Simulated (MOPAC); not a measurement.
MOPAC input (PM3):

```
PM3 FORCE THERMO(298,298) PRECISE LET CHARGE=1 GEO-OK AUX(PRECISION=9) THREADS=1
CHOS

O    -0.06225708 1    0.05100152 1   -1.63192505 1
C     0.02626470 1   -0.01598518 1   -0.34926095 1
S    -0.02206713 1    0.00937475 1    1.05452935 1
H     0.64195205 1   -0.42516113 1   -2.07445462 1
```

From the last part of the output:

```
     H    4   7.490201   1.188356   0.108087   7.906520

          HEAT OF FORMATION =     189.850887 KCALS/MOLE

          ZERO POINT ENERGY      12.424 KCAL/MOL

           NORMAL COORDINATE ANALYSIS (Total motion = 1 Angstrom)

   Root No.       1         2         3         4         5         6

                 1 A'      1 A"      2 A'      3 A'      4 A'      5 A'

                 526.6     541.0     904.7    1217.7    1756.5    3743.9

           1   -0.0450    0.0000    0.2977   -0.0630   -0.1869   -0.0215
           2   -0.1021   -0.0000    0.0141    0.0681   -0.0210   -0.0526
           3    0.0000   -0.1157    0.0000   -0.0000    0.0000    0.0000
           4   -0.0301   -0.0000    0.1208    0.0272    0.4240   -0.0051
           5    0.3290    0.0000    0.0550   -0.0775    0.0404   -0.0017
           6   -0.0000    0.3768   -0.0000    0.0000   -0.0000   -0.0000
           7    0.0213    0.0000   -0.2052   -0.0027   -0.0555    0.0005
           8   -0.0631   -0.0000   -0.0271    0.0045   -0.0072    0.0000
           9    0.0000   -0.0697    0.0000   -0.0000   -0.0000    0.0000
          10    0.3958    0.0000    0.3619    0.7620   -0.3198    0.3855
          11   -0.2913   -0.0000   -0.0164   -0.3024    0.0815    0.8543
          12    0.0000   -0.4379    0.0000    0.0000   -0.0000   -0.0000

           MASS-WEIGHTED COORDINATE ANALYSIS (NORMAL COORDINATES)

   Root No.       1         2         3         4         5         6

                 1 A'      1 A"      2 A'      3 A'      4 A'      5 A'

                 526.6     541.0     904.7    1217.7    1756.5    3743.9

           1   -0.1308    0.0000    0.6722   -0.2663   -0.4350   -0.0889
           2   -0.2965   -0.0000    0.0318    0.2875   -0.0488   -0.2173
           3    0.0000   -0.3072    0.0000   -0.0000    0.0000    0.0000
           4   -0.0759   -0.0000    0.2363    0.0996    0.8548   -0.0184
           5    0.8281    0.0000    0.1076   -0.2835    0.0814   -0.0059
           6   -0.0000    0.8671   -0.0000    0.0000   -0.0000   -0.0000
           7    0.0876    0.0000   -0.6558   -0.0161   -0.1828    0.0032
           8   -0.2597   -0.0000   -0.0866    0.0272   -0.0237    0.0001
           9    0.0000   -0.2619    0.0000   -0.0000   -0.0000    0.0000
          10    0.2886    0.0000    0.2051    0.8077   -0.1868    0.3998
          11   -0.2124   -0.0000   -0.0093   -0.3205    0.0476    0.8858
          12    0.0000   -0.2919    0.0000    0.0000   -0.0000   -0.0000

          DESCRIPTION OF VIBRATIONS

 VIBRATION          1    1A'         ATOM PAIR     ENERGY CONTRIBUTION    RADIAL
 FREQUENCY           526.57         O 1 -- C 2         +51.8% (119.2%)      0.2%
 TRANSITION DIPOLE   0.7660         C 2 -- S 3         +33.8% ( 96.4%)      0.1%
 TRAVEL (Ang.)       0.1447         O 1 -- H 4         +14.4% ( 62.9%)     31.1%
 REDUCED MASS        6.1163
 EFFECTIVE MASS     17.6976
 FORCE CONSTANT      0.9992

 VIBRATION          2    1A"         ATOM PAIR     ENERGY CONTRIBUTION    RADIAL
 FREQUENCY           541.02         O 1 -- C 2         +50.4% ( 84.6%)      0.0%
 TRANSITION DIPOLE   0.3627         C 2 -- S 3         +47.4% ( 82.0%)      0.0%
 TRAVEL (Ang.)       0.1326         O 1 -- H 4          +2.3% ( 17.9%)      0.0%
 REDUCED MASS        7.0891
 EFFECTIVE MASS     11.9518
 FORCE CONSTANT      1.2226

 VIBRATION          3    2A'         ATOM PAIR     ENERGY CONTRIBUTION    RADIAL
 FREQUENCY           904.71         C 2 -- S 3         +37.9% ( 82.1%)     99.2%
 TRANSITION DIPOLE   0.6641         O 1 -- H 4         +37.3% ( 81.5%)     21.4%
 TRAVEL (Ang.)       0.0887         O 1 -- C 2         +24.8% ( 66.4%)     97.1%
 REDUCED MASS        9.4772
 EFFECTIVE MASS     22.2998
 FORCE CONSTANT      4.5704

 VIBRATION          4    3A'         ATOM PAIR     ENERGY CONTRIBUTION    RADIAL
 FREQUENCY          1217.72         O 1 -- H 4         +81.5% ( 92.0%)      1.5%
 TRANSITION DIPOLE   1.4558         O 1 -- C 2         +15.7% ( 40.4%)     29.1%
 TRAVEL (Ang.)       0.2296         C 2 -- S 3          +2.8% ( 16.9%)      5.3%
 REDUCED MASS        1.0500
 EFFECTIVE MASS      3.6914
 FORCE CONSTANT      0.9174

 VIBRATION          5    4A'         ATOM PAIR     ENERGY CONTRIBUTION    RADIAL
 FREQUENCY          1756.49         O 1 -- C 2         +55.3% ( 94.0%)     99.0%
 TRANSITION DIPOLE   5.8913         C 2 -- S 3         +39.3% ( 79.2%)     99.9%
 TRAVEL (Ang.)       0.0732         O 1 -- H 4          +5.3% ( 29.1%)     47.9%
 REDUCED MASS        7.1549
 EFFECTIVE MASS     12.7809
 FORCE CONSTANT     13.0060

 VIBRATION          6    5A'         ATOM PAIR     ENERGY CONTRIBUTION    RADIAL
 FREQUENCY          3743.94         O 1 -- H 4         +99.6% (100.0%)     99.9%
 TRANSITION DIPOLE   1.2654         O 1 -- C 2          +0.4% (  6.2%)     10.0%
 TRAVEL (Ang.)       0.1379
 REDUCED MASS        0.9477
 EFFECTIVE MASS      1.3768
 FORCE CONSTANT      7.8270

      SYMMETRY NUMBER FOR POINT-GROUP Cs  =  1

          SYSTEM IS A GROUND STATE

 CHOS

          MOLECULE IS NOT LINEAR

          THERE ARE  6 GENUINE VIBRATIONS IN THIS SYSTEM
          THIS THERMODYNAMICS CALCULATION IS LIMITED TO
          MOLECULES WHICH HAVE NO INTERNAL ROTATIONS

                    CALCULATED THERMODYNAMIC PROPERTIES
                                          *
   TEMP. (K)   PARTITION FUNCTION   H.O.F.    ENTHALPY  HEAT CAPACITY ENTROPY
                                   KCAL/MOL   CAL/MOLE    CAL/K/MOL  CAL/K/MOL

 298.00  VIB.     0.1190D+01                   295.0875     3.0653     1.3359
         ROT.     0.5444D+04                   888.2803     2.9808    20.0753
         INT.     0.6478D+04                  1183.3678     6.0461    21.4111
         TRA.     0.4615D+27                  1480.4672     4.9680    38.2462
         TOT.                      189.851    2663.8349    11.0141    59.6573

   *: NOTE: HEATS OF FORMATION ARE RELATIVE TO THE
            ELEMENTS IN THEIR STANDARD STATE AT 298K
              (=  Standard Enthalpy of Formation).

            Hvib:  Zero-point energy is not included.
                   frequencies of less than zero cm-1 are not included.
            Hrot = (3/2)RT
            Htra = (3/2)RT + pV = (5/2)RT

            Heat capacity is Cp, not Cv

          For more information, see: HTTP://OpenMOPAC.net/Manual/thermochemistry.html

           FORCE CONSTANT IN CARTESIAN COORDINATES (Millidynes/A)

    ATOM   CHEMICAL       X               Y               Z
   NUMBER   SYMBOL  FORCE CONSTANT  FORCE CONSTANT  FORCE CONSTANT

      1       O       11.068142        7.703396        0.261289
      2       C       16.426375        2.403473        1.557363
      3       S        8.647014        0.522162        0.379581
      4       H        2.002955        6.633429        0.014627

 **********************
 *                    *
 * JOB ENDED NORMALLY *
 *                    *
 **********************
```

The dipole moment of an ion depends on the origin.
